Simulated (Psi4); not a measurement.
# MgO (SMILES [O]=[Mg]) at TPSSh/aug-cc-pVTZ

What is the vertical singlet–triplet gap of MgO at TPSSh/aug-cc-pVTZ? Input form: a Python script.

The calculation is run with Psi4 1.11.

9 further runs of the same task are left out: 9 that didn't finish.

### Step 1. Starting point

The species is MgO (2 atoms), meant as a singlet with charge 0. SMILES: `[O]=[Mg]`. Geometry: relaxed at PBE0-D4/def2-TZVP.

Bond lengths: O1–Mg2 1.733 Å.

### Step 2. The energy at TPSSh/aug-cc-pVTZ

The input, mgo.xyz:

```xyz
2
MgO
O      0.000000     0.000000    -0.045320
Mg     0.000000     0.000000     1.687290
```

The input, mgo.py:

```python
import psi4

psi4.set_memory(2200000000)
psi4.set_num_threads(1)
psi4.set_output_file('mgo.out', False)

with open('mgo.xyz') as f:
    atoms = ''.join(f.readlines()[2:])
molecule = psi4.geometry('0 1\n' + atoms + 'symmetry c1\nno_reorient\nno_com')

options = {'basis': 'aug-cc-pVTZ', 'puream': True, 'e_convergence': 1e-09, 'd_convergence': 1e-08, 'scf_type': 'pk', 'dft_radial_points': 99, 'dft_spherical_points': 590}
psi4.set_options(options)

result, w = psi4.energy("tpssh", return_wfn=True)
psi4.oeprop(w, "MULLIKEN_CHARGES", "MAYER_INDICES", "WIBERG_LOWDIN_INDICES", title="TPSSH")
print(f'tpssh energy: {result:.10f} Eh')
for k, v in sorted(psi4.core.scalar_variables().items()):
    print(f'{k:45s} {v:18.10f}')
```

The run is started by

```sh
$ python mgo.py
```

mgo.out:

```text
[...]
  Running in c1 symmetry.
[...]
  Nuclear repulsion =   29.320511958444200
[...]
  Multiplicity = 1
[...]
  Nalpha       = 10
  Nbeta        = 10
[...]
    Number of basis functions: 96
[...]
   @RKS iter   1:  -274.61433891249260    5.26005e-02   1.22368e-02 DIIS/ADIIS
[...]
   @RKS iter  14:  -275.26185968257886   -1.76215e-12   7.24731e-09 DIIS
[...]
    Orbital Energies [Eh]
    ---------------------
    Doubly Occupied:
       1A    -46.742586     2A    -18.963806     3A     -3.088875
       4A     -1.825074     5A     -1.825074     6A     -1.822837
       7A     -0.773333     8A     -0.231343     9A     -0.195965
      10A     -0.195965
[...]
  @RKS Final Energy:  -275.26185968257886
   => Energetics <=
    Nuclear Repulsion Energy =             29.3205119584442002
    One-Electron Energy =                -442.3891007314816193
    Two-Electron Energy =                 160.4367616930202587
    DFT Exchange-Correlation Energy =     -22.6300326025617053
    Empirical Dispersion Energy =           0.0000000000000000
    VV10 Nonlocal Energy =                  0.0000000000000000
    Total Energy =                       -275.2618596825788586
[...]
 Multipole Moments:
 ------------------------------------------------------------------------------------
     Multipole            Electronic (a.u.)      Nuclear  (a.u.)        Total (a.u.)
 ------------------------------------------------------------------------------------
 L = 1.  Multiply by 2.5417464519 to convert [e a0] to [Debye]
 Dipole X            :          0.0000000            0.0000000            0.0000000
 Dipole Y            :         -0.0000000            0.0000000           -0.0000000
 Dipole Z            :        -34.6479307           37.5770528            2.9291221
 Magnitude           :                                                    2.9291221
[...]
  Mulliken Charges: (a.u.)
   Center  Symbol    Alpha    Beta     Spin     Total
       1     O     4.36900  4.36900  0.00000 -0.73801
       2    MG     5.63100  5.63100  0.00000  0.73801
   Total alpha = 10.00000, Total beta = 10.00000, Total charge =  0.00000
  Mayer Bond Indices:
[...]
```

On the terminal:

```text
tpssh energy: -275.2618596826 Eh
CURRENT ENERGY                                   -275.2618596826
CURRENT REFERENCE ENERGY                         -275.2618596826
DD SOLVATION ENERGY                                 0.0000000000
DFT FUNCTIONAL TOTAL ENERGY                      -275.2618596826
DFT TOTAL ENERGY                                 -275.2618596826
DFT VV10 ENERGY                                     0.0000000000
DFT XC ENERGY                                     -22.6300326026
GRID ELECTRONS ALPHA                               10.0000002566
GRID ELECTRONS BETA                                10.0000002566
GRID ELECTRONS TOTAL                               20.0000005131
NUCLEAR REPULSION ENERGY                           29.3205119584
ONE-ELECTRON ENERGY                              -442.3891007315
PCM POLARIZATION ENERGY                             0.0000000000
PE ENERGY                                           0.0000000000
SCF ITERATION ENERGY                             -275.2618596826
SCF ITERATIONS                                     14.0000000000
SCF TOTAL ENERGY                                 -275.2618596826
TWO-ELECTRON ENERGY                               160.4367616930
XC GRID RADIAL POINTS                              99.0000000000
XC GRID SPHERICAL POINTS                          590.0000000000
XC GRID TOTAL POINTS                           115303.0000000000
```

It took 41 s on 1 thread of Intel Xeon at 2.50GHz (Skylake/Cascade Lake), shared host; peak memory 1.5 GiB.

### Step 3. The triplet

mgo.xyz is that of step 2.

The input, job.py:

```python
import psi4

psi4.set_memory('2200 MB')
psi4.set_num_threads(1)
psi4.core.set_output_file('run.log', False)

with open('mgo.xyz') as f:
    atoms = ''.join(f.readlines()[2:])
m = psi4.geometry('0 3\n' + atoms + 'symmetry c1')

psi4.set_options({
    'reference': 'uks',
    'puream': True,
    'e_convergence': 1e-09,
    'd_convergence': 1e-08,
    'scf_type': 'pk',
    'dft_radial_points': 99,
    'dft_spherical_points': 590,
    'maxiter': 100,
})

energy_value = psi4.energy("tpssh/aug-cc-pVTZ", molecule=m)
print(f'total energy {energy_value:.8f} hartree = {energy_value * 27.211386:.5f} eV')
for k, v in sorted(psi4.core.scalar_variables().items()):
    print(f'{k:45s} {v:18.10f}')
```

The run is started by

```sh
$ python job.py
```

run.log:

```text
[...]
  Running in c1 symmetry.
[...]
  Nuclear repulsion =   29.320511958444200
[...]
  Multiplicity = 3
[...]
  Nalpha       = 11
  Nbeta        = 9
[...]
    Number of basis functions: 96
[...]
   @UKS iter   1:  -275.10070956701952   -4.33770e-01   6.35518e-03 DIIS/ADIIS
[...]
   @UKS iter  11:  -275.25930855416794   -8.69704e-12   3.10706e-09 DIIS
[...]
   @S^2 Observed:                2.003108771E+00
[...]
    Orbital Energies [Eh]
    ---------------------
    Alpha Occupied:
       1A    -46.725238     2A    -19.056936     3A     -3.075280
       4A     -1.813531     5A     -1.811965     6A     -1.809478
       7A     -0.895540     8A     -0.354429     9A     -0.314199
      10A     -0.283264    11A     -0.183767
    Alpha Virtual:
      12A     -0.046818    13A     -0.042163    14A     -0.005935
      15A      0.000127    16A      0.016264    17A      0.017112
      18A      0.031557    19A      0.060580    20A      0.060681
      21A      0.075247    22A      0.079928    23A      0.083103
      24A      0.095377    25A      0.113328    26A      0.116333
[...]
  @UKS Final Energy:  -275.25930855416794
   => Energetics <=
    Nuclear Repulsion Energy =             29.3205119584442002
    One-Electron Energy =                -441.7683049941907711
    Two-Electron Energy =                 159.8480137860660193
    DFT Exchange-Correlation Energy =     -22.6595293044873891
    Empirical Dispersion Energy =           0.0000000000000000
    VV10 Nonlocal Energy =                  0.0000000000000000
    Total Energy =                       -275.2593085541679443
[...]
 Multipole Moments:
 ------------------------------------------------------------------------------------
     Multipole            Electronic (a.u.)      Nuclear  (a.u.)        Total (a.u.)
 ------------------------------------------------------------------------------------
 L = 1.  Multiply by 2.5417464519 to convert [e a0] to [Debye]
 Dipole X            :          0.0000000            0.0000000            0.0000000
 Dipole Y            :         -0.0000000            0.0000000           -0.0000000
 Dipole Z            :          0.9427841            0.0048025            0.9475866
 Magnitude           :                                                    0.9475866
[...]
```

The script printed:

```text
total energy -275.25930855 hartree = -7490.18730 eV
CURRENT ENERGY                                   -275.2593085542
CURRENT REFERENCE ENERGY                         -275.2593085542
DD SOLVATION ENERGY                                 0.0000000000
DFT FUNCTIONAL TOTAL ENERGY                      -275.2593085542
DFT TOTAL ENERGY                                 -275.2593085542
DFT VV10 ENERGY                                     0.0000000000
DFT XC ENERGY                                     -22.6595293045
GRID ELECTRONS ALPHA                               11.0000002851
GRID ELECTRONS BETA                                 9.0000001379
GRID ELECTRONS TOTAL                               20.0000004230
NUCLEAR REPULSION ENERGY                           29.3205119584
ONE-ELECTRON ENERGY                              -441.7683049942
PCM POLARIZATION ENERGY                             0.0000000000
PE ENERGY                                           0.0000000000
SCF ITERATION ENERGY                             -275.2593085542
SCF ITERATIONS                                     11.0000000000
SCF TOTAL ENERGY                                 -275.2593085542
TWO-ELECTRON ENERGY                               159.8480137861
XC GRID RADIAL POINTS                              99.0000000000
XC GRID SPHERICAL POINTS                          590.0000000000
XC GRID TOTAL POINTS                           115303.0000000000
```

Wall time 50 s (1 thread of Intel Xeon at 2.50GHz (Skylake/Cascade Lake), shared host); peak memory 1.5 GiB.

### Step 4. Results

Level: TPSSh/aug-cc-pVTZ.

```
                                        quantity          value
                           singlet: total energy  -275.26186 Eh
                          singlet: dipole moment         7.45 D
                            singlet: HOMO energy       -5.33 eV
                            singlet: LUMO energy       -3.88 eV
                          singlet: HOMO–LUMO gap        1.46 eV
                           triplet: total energy  -275.25931 Eh
                          triplet: dipole moment         2.41 D
     triplet: HOMO energy (highest over α and β)       -5.00 eV
      triplet: LUMO energy (lowest over α and β)       -4.32 eV
                                   triplet: ⟨S²⟩          2.003
vertical energy of the triplet above the singlet       0.069 eV
```

At this shape the triplet lies 0.07 eV (1.6 kcal/mol) above the singlet.
